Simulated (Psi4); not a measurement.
# C2H4O2 (glycolaldehyde): wB97X/def2-SVPD

What is the vertical electron affinity of C2H4O2 (glycolaldehyde) at wB97X/def2-SVPD? 

The calculation is run with Psi4 1.11.

1 further run of the same task is left out (set aside as unsound or not needed).

### Step 1. The molecule

The species is C2H4O2 (8 atoms), meant as a singlet with charge 0. SMILES: `O=CCO`. Geometry: relaxed at PBE0-D4/def2-TZVP. This is one conformer, not always the lowest.

Bond lengths: O1–C2 1.203 Å, C2–C3 1.497 Å, C3–O4 1.387 Å, C2–H5 1.108 Å, C3–H6 1.102 Å, C3–H7 1.102 Å, O4–H8 0.969 Å. Angles: O1–C2–C3 121.7°, C2–C3–O4 112.2°, O1–C2–H5 121.6°, C3–C2–H5 116.7°, C2–C3–H6 107.5°, C2–C3–H7 107.6°, O4–C3–H6 111.6°, O4–C3–H7 111.6°, C3–O4–H8 105.9°, H6–C3–H7 106.0°.

### Step 2. Energy and gradient at wB97X/def2-SVPD

Contents of input.json:

```json
{
  "schema_name": "qcschema_input",
  "schema_version": 1,
  "molecule": {
    "schema_name": "qcschema_molecule",
    "schema_version": 2,
    "symbols": ["O", "C", "C", "O", "H", "H", "H", "H"],
    "geometry": [-1.28010048, -0.34941036, -2.98179885, 0.35148906, 0.55180003, -1.68110036, 0.46241598, 0.07785672, 1.10492287, -1.48891521, -1.46869514, 1.92279633, 1.84739626, 1.77426386, -2.48650163, 2.32587491, -0.75041024, 1.52708768, 0.42556632, 1.92827654, 2.05904559, -2.46968307, -1.87177373, 0.43010167],
    "molecular_charge": 0,
    "molecular_multiplicity": 1,
    "fix_symmetry": "c1",
    "fix_com": true,
    "fix_orientation": true
  },
  "driver": "gradient",
  "model": {
    "method": "wb97x",
    "basis": "def2-SVPD"
  },
  "keywords": {
    "puream": true,
    "e_convergence": 1e-09,
    "d_convergence": 1e-08,
    "scf_type": "pk",
    "dft_radial_points": 99,
    "dft_spherical_points": 590
  }
}
```

Command:

```
$ psi4 --qcschema input.json -n 1 --memory 1600MB
```

stdout:

```text
[...]
  Running in c1 symmetry.
[...]
  Nuclear repulsion =  120.277890991645947
[...]
  Multiplicity = 1
[...]
  Nalpha       = 16
  Nbeta        = 16
[...]
    Number of basis functions: 118
[...]
   @RKS iter   1:  -228.65276108037071   -4.10566e-01   5.62259e-03 DIIS/ADIIS
[...]
   @RKS iter  12:  -228.83427067996089   -9.00968e-12   4.97419e-09 DIIS
[...]
    Orbital Energies [Eh]
    ---------------------
    Doubly Occupied:
       1A    -19.240296     2A    -19.223308     3A    -10.388128
       4A    -10.344018     5A     -1.207512     6A     -1.155044
       7A     -0.872335     8A     -0.720147     9A     -0.658781
      10A     -0.611785    11A     -0.607678    12A     -0.553876
      13A     -0.511002    14A     -0.482962    15A     -0.402213
      16A     -0.395742
[...]
  @RKS Final Energy:  -228.83427067996089
   => Energetics <=
    Nuclear Repulsion Energy =            120.2778909916459469
    One-Electron Energy =                -549.6965912934615517
    Two-Electron Energy =                 221.2832311127413618
    DFT Exchange-Correlation Energy =     -20.6988014908866553
    Empirical Dispersion Energy =           0.0000000000000000
    VV10 Nonlocal Energy =                  0.0000000000000000
    Total Energy =                       -228.8342706799608948
[...]
 Multipole Moments:
 ------------------------------------------------------------------------------------
     Multipole            Electronic (a.u.)      Nuclear  (a.u.)        Total (a.u.)
 ------------------------------------------------------------------------------------
 L = 1.  Multiply by 2.5417464519 to convert [e a0] to [Debye]
 Dipole X            :         15.9915094          -15.1395409            0.8519685
 Dipole Y            :         10.2823149           -9.6865471            0.5957679
 Dipole Z            :         10.4415437          -10.3993518            0.0421919
 Magnitude           :                                                    1.0404661
[...]
  -Total Gradient:
     Atom            X                  Y                   Z
    ------   -----------------  -----------------  -----------------
       1        0.004395488043     0.002353130501     0.003894212005
       2       -0.001656295792    -0.001035287539    -0.000767511792
       3       -0.000044303777     0.000582041729    -0.002766373397
       4        0.001177276091     0.000351144381     0.002500046175
       5       -0.002615153201    -0.002178781889     0.001646507852
       6       -0.003178093299     0.001513092716    -0.000865006090
       7        0.000143752494    -0.003194763582    -0.001813923634
       8        0.001748686737     0.001591061327    -0.001837172790
[...]
```

The result, in JSON:

```text
{
 "driver": "gradient",
 "model": {
  "method": "wb97x",
  "basis": "def2-SVPD"
 },
 "success": true,
 "return_result": [0.004395488043026141, 0.0023531305005117797, 0.003894212005274844, -0.0016562957920314703, -0.0010352875394225997, -0.0007675117916266516, -4.430377678416031e-05, 0.0005820417289940996, -0.002766373397090169, 0.0011772760909683523, 0.0003511443808002501, 0.002500046174896964, -0.00261515320116093, -0.002178781888852746, 0.0016465078523045795, -0.003178093298611906, 0.001513092715811501, -0.0008650060896939031, 0.00014375249361560372, -0.0031947635816537423, -0.0018139236339028975, 0.0017486867368379788, 0.0015910613271486601, -0.0018371727902835033],
 "properties": {
  "calcinfo_nbasis": 118,
  "calcinfo_nmo": 118,
  "calcinfo_nalpha": 16,
  "calcinfo_nbeta": 16,
  "calcinfo_natom": 8,
  "nuclear_repulsion_energy": 120.27789099164595,
  "return_energy": -228.8342706799609,
  "return_gradient": [0.004395488043026141, 0.0023531305005117797, 0.003894212005274844, -0.0016562957920314703, -0.0010352875394225997, -0.0007675117916266516, -4.430377678416031e-05, 0.0005820417289940996, -0.002766373397090169, 0.0011772760909683523, 0.0003511443808002501, 0.002500046174896964, -0.00261515320116093, -0.002178781888852746, 0.0016465078523045795, -0.003178093298611906, 0.001513092715811501, -0.0008650060896939031, 0.00014375249361560372, -0.0031947635816537423, -0.0018139236339028975, 0.0017486867368379788, 0.0015910613271486601, -0.0018371727902835033],
  "scf_one_electron_energy": -549.6965912934616,
  "scf_two_electron_energy": 221.28323111274136,
  "scf_xc_energy": -20.698801490886655,
  "scf_dipole_moment": [0.8519684939973633, 0.5957678517432505, 0.04219190145290597],
  "scf_total_energy": -228.8342706799609,
  "scf_total_gradient": [0.004395488043026141, 0.0023531305005117797, 0.003894212005274844, -0.0016562957920314703, -0.0010352875394225997, -0.0007675117916266516, -4.430377678416031e-05, 0.0005820417289940996, -0.002766373397090169, 0.0011772760909683523, 0.0003511443808002501, 0.002500046174896964, -0.00261515320116093, -0.002178781888852746, 0.0016465078523045795, -0.003178093298611906, 0.001513092715811501, -0.0008650060896939031, 0.00014375249361560372, -0.0031947635816537423, -0.0018139236339028975, 0.0017486867368379788, 0.0015910613271486601, -0.0018371727902835033],
  "scf_iterations": 12
 }
}
```

Wall time 33 s (1 thread of Intel Xeon 6975P-C (Granite Rapids), shared host); peak memory 0.89 GiB.

### Step 3. The doublet anion

Contents of c2h4o2.xyz:

```xyz
8
C2H4O2
O     -0.677400    -0.184900    -1.577900
C      0.186000     0.292000    -0.889600
C      0.244700     0.041200     0.584700
O     -0.787900    -0.777200     1.017500
H      0.977600     0.938900    -1.315800
H      1.230800    -0.397100     0.808100
H      0.225200     1.020400     1.089600
H     -1.306900    -0.990500     0.227600
```

Contents of calc.py:

```python
import psi4

psi4.set_memory('1600 MB')
psi4.set_num_threads(1)
psi4.set_output_file('psi4.out', False)

with open('c2h4o2.xyz') as f:
    atoms = ''.join(f.readlines()[2:])
geom = psi4.geometry('-1 2\n' + atoms + 'symmetry c1\nno_reorient\nno_com')

options = {'basis': 'def2-SVPD', 'reference': 'uks', 'puream': True, 'e_convergence': 1e-09, 'd_convergence': 1e-08, 'scf_type': 'pk', 'dft_radial_points': 99, 'dft_spherical_points': 590, 'maxiter': 100}
psi4.set_options(options)

E, wfn = psi4.gradient("WB97X", return_wfn=True)
psi4.oeprop(wfn, "DIPOLE", "WIBERG_LOWDIN_INDICES", "MULLIKEN_CHARGES")
print('gradient / Eh bohr^-1')
print(E.np.round(6))
print(f'energy = {wfn.energy():.10f} Eh')
```

Command:

```
$ python calc.py
```

psi4.out, cut to the lines that bear on the results:

```text
[...]
  Running in c1 symmetry.
[...]
  Nuclear repulsion =  120.277890897721306
[...]
  Multiplicity = 2
[...]
  Nalpha       = 17
  Nbeta        = 16
[...]
    Number of basis functions: 118
[...]
   @UKS iter   1:  -228.48672745056237   -2.44533e-01   6.81083e-03 ADIIS/DIIS
[...]
   @UKS iter  15:  -228.79208330737183   -1.95826e-11   6.90643e-09 DIIS
[...]
   @S^2 Observed:                7.548933919E-01
[...]
  @UKS Final Energy:  -228.79208330737183
   => Energetics <=
    Nuclear Repulsion Energy =            120.2778908977213064
    One-Electron Energy =                -557.8005730413685797
    Two-Electron Energy =                 229.5821418916239338
    DFT Exchange-Correlation Energy =     -20.8515430553484826
    Empirical Dispersion Energy =           0.0000000000000000
    VV10 Nonlocal Energy =                  0.0000000000000000
    Total Energy =                       -228.7920833073718256
[...]
  -Total Gradient:
     Atom            X                  Y                   Z
    ------   -----------------  -----------------  -----------------
       1        0.114740562828     0.064866243357     0.084155116250
       2       -0.095360778321    -0.055723661912    -0.061054241184
       3       -0.015508800049    -0.012258685405     0.006717991459
       4        0.010197891299     0.009568380156    -0.011729535296
       5       -0.007880523798    -0.005302231344    -0.001477355464
       6       -0.005868666552     0.007330058537    -0.011383948938
       7        0.002621533265    -0.004680130076    -0.013744814355
       8       -0.002969678447    -0.003815611594     0.008494892722
[...]
 Multipole Moments:
 ------------------------------------------------------------------------------------
     Multipole            Electronic (a.u.)      Nuclear  (a.u.)        Total (a.u.)
[...]
  Mulliken Charges: (a.u.)
   Center  Symbol    Alpha    Beta     Spin     Total
       1     O     4.39561  4.12209  0.27352 -0.51770
       2     C     3.37451  2.62571  0.74880 -0.00023
       3     C     2.68642  2.73204 -0.04563  0.58154
       4     O     4.20714  4.20470  0.00245 -0.41184
       5     H     0.70646  0.74140 -0.03494 -0.44786
       6     H     0.60850  0.57915  0.02935 -0.18765
       7     H     0.60865  0.57941  0.02924 -0.18806
       8     H     0.41271  0.41551 -0.00279  0.17178
   Total alpha = 17.00000, Total beta = 16.00000, Total charge = -1.00000
[...]
```

The script printed:

```text
gradient / Eh bohr^-1
[[ 0.114741  0.064866  0.084155]
 [-0.095361 -0.055724 -0.061054]
 [-0.015509 -0.012259  0.006718]
 [ 0.010198  0.009568 -0.01173 ]
 [-0.007881 -0.005302 -0.001477]
 [-0.005869  0.00733  -0.011384]
 [ 0.002622 -0.00468  -0.013745]
 [-0.00297  -0.003816  0.008495]]
energy = -228.7920833074 Eh
```

Run time: 54 s. Hardware: 1 thread of Intel Xeon 6975P-C (Granite Rapids), shared host; peak memory 0.9 GiB.

### Step 4. Outcome

At wB97X/def2-SVPD:

| quantity | value |
| --- | --- |
| singlet C2H4O2: total energy | -228.83427 Eh |
| singlet C2H4O2: dipole moment | 2.64 D |
| singlet C2H4O2: HOMO energy | -10.77 eV |
| singlet C2H4O2: LUMO energy | 1.14 eV |
| singlet C2H4O2: HOMO–LUMO gap | 11.90 eV |
| singlet C2H4O2: largest force on an atom | 0.325 eV/Å |
| doublet anion: total energy | -228.79208 Eh |
| doublet anion: HOMO energy (highest over α and β) | 1.14 eV |
| doublet anion: LUMO energy (lowest over α and β) | 6.88 eV |
| doublet anion: ⟨S²⟩ | 0.755 |
| doublet anion: largest force on an atom | 8.041 eV/Å |
| vertical electron affinity (to the doublet anion) | -1.148 eV |

The anion lies 1.15 eV (111 kJ/mol) above the neutral: the electron isn't bound at this level, and such a value depends on the basis. The largest force (singlet C2H4O2) is 0.33 eV/Å: the shape isn't a stationary point for this species at this level. The HOMO (doublet anion) lies at positive energy, 1.14 eV; only total energies tell whether the electron is bound.
